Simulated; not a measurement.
Input (RI-MP2/aug-cc-pVTZ): A basis named .json is the Basis Set Exchange file of that set.

Input:
```yaml
crystal:
  periodic: [false, false, false]
  atoms:
    - {symbol: C, position_ang: [-0.00677442, 1.13492425, 0.30903550]}
    - {symbol: C, position_ang: [0.00621328, -1.13287317, 0.31648329]}
    - {symbol: C, position_ang: [0.74276151, 0.00321406, -0.31659517]}
    - {symbol: C, position_ang: [-0.74219232, -0.00529457, -0.31789940]}
    - {symbol: H, position_ang: [-0.00831064, 1.23676748, 1.39372236]}
    - {symbol: H, position_ang: [-0.01170322, 2.07740938, -0.22784986]}
    - {symbol: H, position_ang: [0.00580282, -1.22760088, 1.40181571]}
    - {symbol: H, position_ang: [0.01209977, -2.07885887, -0.21420004]}
    - {symbol: H, position_ang: [1.42548386, 0.00439170, -1.14856569]}
    - {symbol: H, position_ang: [-1.42342090, -0.01193223, -1.15106786]}
basis:
  gaussian:
    orbitals: aug-cc-pVTZ
    fitting: {mean_field: def2-universal-jkfit, correlation: aug-cc-pVTZ-RIFIT.json}
total_charge: 1
magnetization: {spin_polarized: true, initial_magnetization: 1}
correlation: {method: mp2, electrons: outside_noble_gas}
```

Output:

```
WARN dft: RAYON_NUM_THREADS=4 ignored (pool sized by the plan → 4); use --threads N
Functional definition: HF
integrals: 0.43 GiB planned
408 factors; integrals over basis functions are off by at most 9.1e-1 eV
mean field: 1.02 GiB planned
mean field evaluation 1: about -4201.5438 eV, gradient 3.4e1 eV
mean field evaluation 2: about -4206.2769 eV, gradient 1.6e1 eV
mean field evaluation 4: about -4207.6043 eV, gradient 1.3e0 eV
mean field evaluation 8: about -4207.6484 eV, gradient 6.7e-4 eV
mean field -4207.64840692 eV, -154.6282269079 hartree, gradient 2.5e-6 eV, S^2 0.791928; 0 other end points of the search recorded, 0 dependent functions left out
4 core orbitals not correlated
700 factors; their error is unknown
reference -4207.64840692 eV, -154.6282269079 hartree; 11, 10 occupied and 307, 308 virtual orbitals, 700 factors
second order -16.93412026 eV of doubles, -0.00000000 eV of singles
Total energy: -4224.58252718 eV, -155.2505443490 hartree
```
